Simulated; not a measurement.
Job for the program: R-BLYP/def2-TZVPPD on CH5N (SMILES CN). Files ending in .json are basis or fitting sets from the Basis Set Exchange.

Input:
```yaml
crystal:
  periodic: [false, false, false]
  atoms:
    - {symbol: C, position_ang: [0.42266920, -0.08409219, -0.17174038]}
    - {symbol: N, position_ang: [-0.56392928, 0.64091677, 0.62844889]}
    - {symbol: H, position_ang: [0.01573767, -1.05905078, -0.44483626]}
    - {symbol: H, position_ang: [1.31075178, -0.26230605, 0.43577258]}
    - {symbol: H, position_ang: [0.73302948, 0.42346912, -1.09424791]}
    - {symbol: H, position_ang: [-1.41733207, 0.79590041, 0.10579976]}
    - {symbol: H, position_ang: [-0.21135666, 1.55009867, 0.90148183]}
basis:
  gaussian:
    orbitals: def2-TZVPPD.json
hamiltonian:
  xc: {name: BLYP}
scf: {lower_state_search: off}
```

Program output:

```
WARN dft: RAYON_NUM_THREADS=1 ignored (pool sized by the plan → 1); use --threads N
Functional definition: BLYP
these checks for a lower state are left out or cut short: stability, starts, cluster_reference, orbital_swaps, neighbouring_geometries, increment
integrals: 0.04 GiB planned
648 factors; their error is unknown
mean field: 0.46 GiB planned
mean field evaluation 1: about -2596.9769 eV, gradient 7.3e1 eV
mean field evaluation 2: about -2558.8615 eV, gradient 1.4e2 eV
mean field evaluation 4: about -2607.9374 eV, gradient 1.3e1 eV
mean field evaluation 8: about -2608.2936 eV, gradient 2.1e-1 eV
mean field evaluation 16: about -2608.2710 eV, gradient 6.2e-5 eV
mean field -2608.27102907 eV, -95.8521923688 hartree, gradient 4.1e-6 eV, S^2 0.000000; 0 other end points of the search recorded, 0 dependent functions left out
reference -2608.27132689 eV, -95.8522033133 hartree; 9, 9 occupied and 150, 150 virtual orbitals, 648 factors
Total energy: -2608.27132689 eV, -95.8522033133 hartree
Checks for a lower state left out: stability, starts, cluster_reference, orbital_swaps, neighbouring_geometries, increment
```

The run converged.

Cost: about 1.9 core-seconds (a rough figure).
